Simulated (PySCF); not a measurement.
Static response to an electric field

Compound: N-methylacrylamide, C4H7NO.
Geometry (PBE0-D3(BJ)/def2-SVP, Å), atoms numbered from 1 in this order:
```
atom  x, y, z in Å
C1     2.581   -0.110    0.435
C2     1.451   -0.400   -0.210
C3     0.153    0.171    0.256
O4     0.060    0.914    1.217
N5    -0.931   -0.207   -0.474
C6    -2.247    0.271   -0.144
H7     2.537    0.552    1.305
H8     3.548   -0.511    0.123
H9     1.454   -1.059   -1.086
H10   -0.804   -0.814   -1.270
H11   -2.352    1.351   -0.341
H12   -2.456    0.113    0.926
H13   -2.993   -0.271   -0.738
```

Level: CAM-B3LYP/def2-SVPD (PySCF), static field, nuclei fixed, core orbitals frozen in the response. The polarisability tensor in these axes (au):

```
x   84.47 -1.34  7.98
y   -1.34 48.95  7.79
z    7.98  7.79 54.83
```

Problem. What are the eigenvalues, a third of the trace, and Δα (Δα² = ½Σ(αi − αj)² over the three pairs)?

Solution. Principal values 42.76, 58.99 and 86.49 au; mean 62.75 au = 9.30 Å³ = 10.35 × 10⁻⁴⁰ C²·m²/J; Δα = 38.28 au (61 % of the mean).

Problem. What is the dipole moment, and where does it point?

Solution. (-0.50, -2.16, -2.97) D, 3.71 D in size, pointing from the negative to the positive side. Measured along this direction, the outermost atoms are H7 at the negative end and H10 at the positive end.

Problem. Estimate the molar refractivity from the static electronic polarisability.

Solution. Lorentz–Lorenz: R = (4π/3)N_A α = 2.5225 cm³/(mol·Å³) × 9.30 Å³ = 23.5 cm³/mol, in the limit of long wavelengths.

Problem. What depolarisation ratio follows for Rayleigh scattering of linearly polarised light, taking the static tensor?

Solution. ρ = 3Δα²/(45ᾱ² + 4Δα²) = 4397.1/(177175 + 5862.8) = 0.024.

Problem. Find the Langevin capture rate constant for NO+ (29.998 u) meeting this molecule (85.053 u), k = 2.342 × 10⁻⁹ cm³/s × √(α in Å³ / reduced mass in u).

Solution. The reduced mass is 22.18 u, so k = 1.52 × 10⁻⁹ cm³/s. The formula leaves out the permanent dipole, which adds to the capture rate.

Problem. How large is μ²/3kT at 350 K beside α?

Solution. In Gaussian units μ²/3kT = 94.94 Å³ against 9.30 Å³, a ratio of 10.21; the Debye molar polarisation (4π/3)N_A(α + μ²/3kT) is 263.0 cm³/mol, leaving out the vibrational part.

Problem. Along which axes do the principal values lie, and how far do the nuclei extend along each?

Solution. Largest value along (0.97, 0.02, 0.25), where the nuclei span 6.55 Å; middle along (-0.21, 0.62, 0.76), 3.25 Å; least along (0.14, 0.79, -0.60), 1.75 Å. The response follows the extents in order.

Isolated species at its PBE0-D3(BJ)/def2-SVP geometry (one conformer only).

The TDDFT CAM-B3LYP/def2-SVPD run behind this (13 atoms in its input) took 2.3 min (wall time) on one thread of Arm Neoverse V1, with a peak memory of 0.96 GiB. The host was shared with other jobs.
